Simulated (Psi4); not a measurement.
Conformational energy of C4H8, SMILES C=CCC. Scanned: dihedral C1–C2–C3–C4; all other coordinates were relaxed at GFN2-xTB. Points at φ and −φ are mirror images.

Geometry of the scan point at -150° (Å):
```
12

C      1.9751     0.0440    -0.0673
C      0.8116    -0.1570     0.5218
C     -0.4464    -0.5487    -0.1910
C     -1.6932    -0.0227     0.5130
H      2.8617     0.2982     0.4884
H      2.0888    -0.0288    -1.1369
H      0.7287    -0.0823     1.5986
H     -0.4151    -0.1918    -1.2223
H     -0.4974    -1.6427    -0.2248
H     -2.5907    -0.3294    -0.0195
H     -1.6749     1.0644     0.5577
H     -1.7486    -0.4074     1.5291
```

Calculation: DF-MP2 (frozen core)/cc-pVTZ // GFN2-xTB (Psi4).

Scanned values (°): -165, -150, -135, -120, -105, -90, -75, -60, -45, -30, -15, 0, 15, 30, 45, 60, 75, 90, 105, 120, 135, 150, 165, 180.

Q: Locate the minima and the barriers on this grid.

A: Lower than their neighbours: -120° (0.0 mEh), 0° (0.2 mEh), 120° (0.0 mEh). Higher than their neighbours: -60° (3.5 mEh), 60° (3.5 mEh), 180° (3.6 mEh). The whole profile spans 3.6 mEh.
